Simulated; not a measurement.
**Cost against result**

The pair of HF (SMILES F, atoms 1–2) and CH$_{3}$NO (SMILES NC=O, atoms 3–8), both closed shells, in one local arrangement (a lower one may exist), relaxed at PBE0-D4/def2-TZVP:

| atom | x (Å) | y (Å) | z (Å) |
| --- | --- | --- | --- |
| F1 | -0.1461 | -0.7001 | -2.0976 |
| H2 | 0.3001 | 0.0258 | -1.6467 |
| N3 | -0.4368 | -0.4368 | 0.7138 |
| C4 | 0.3556 | 0.6237 | 0.5497 |
| O5 | 0.8082 | 0.9969 | -0.5239 |
| H6 | -0.6937 | -0.9855 | -0.0976 |
| H7 | -0.7750 | -0.6899 | 1.6239 |
| H8 | 0.5876 | 1.1658 | 1.4785 |

Interaction energies are counterpoise-corrected; the time is that of the whole pair.

Program: an electronic-structure code. Basis: as named in each row. Cores are frozen in the correlated methods. B3LYP uses VWN-RPA correlation. Extrapolation: Hartree–Fock as exp(−7.88 √X), correlation as X^−2.97.

Times are rough, for one single point on 4 threads of a shared host (Arm Neoverse V2).

The estimate by CCSD(T) at an estimated basis limit (MP2 extrapolated from triple and quadruple zeta, plus CCSD(T) − MP2 in triple zeta) is -61.2 kJ/mol.

| method | basis | time (s) | interaction energy (kJ/mol) | method less estimate |
| --- | --- | --- | --- | --- |
| HF | STO-3G | under 1 | 13.2 | 74.4 |
| PBE-D4 | STO-3G | under 1 | -28.1 | 33.1 |
| SPW92 | def2-SVP | under 1 | -86.0 | -24.8 |
| B3LYP-D4 | 6-31G | under 1 | -61.9 | -0.7 |
| PBE-D4 | def2-SVP | under 1 | -60.3 | 0.9 |
| PBE0-D4 | def2-SVP | under 1 | -62.7 | -1.5 |
| revPBE-D4 | def2-TZVPPD | 1 | -57.0 | 4.2 |
| CCSD(T) | def2-SVP | 1 | -43.7 | 17.5 |
| PBE-D4 | def2-TZVPPD | 1 | -64.4 | -3.2 |
| BLYP-D4 | def2-TZVPPD | 1 | -59.4 | 1.8 |
| wB97M-V | def2-SVP | 2 | -58.8 | 2.4 |
| PBE0-D4 | def2-TZVPPD | 2 | -66.2 | -5.0 |
| B3LYP-D4 | def2-TZVPPD | 2 | -63.4 | -2.2 |
| HSE06-D4 | def2-TZVPPD | 2 | -65.9 | -4.7 |
| r2SCAN-D4 | def2-TZVPPD | 2 | -68.2 | -7.0 |
| B2PLYP | def2-TZVPPD | 3 | -58.6 | 2.6 |
| wB97X-V | def2-TZVPPD | 4 | -63.4 | -2.2 |
| B97M-V | def2-TZVPPD | 4 | -62.3 | -1.1 |
| wB97M-V | def2-TZVPPD | 5 | -62.8 | -1.6 |
| MP2 | def2-QZVPPD | 10 | -58.4 | 2.8 |
| CCSD(T) | def2-TZVPPD | 62 | -56.6 | 4.6 |

No T1 diagnostic of these runs exceeds 0.018.
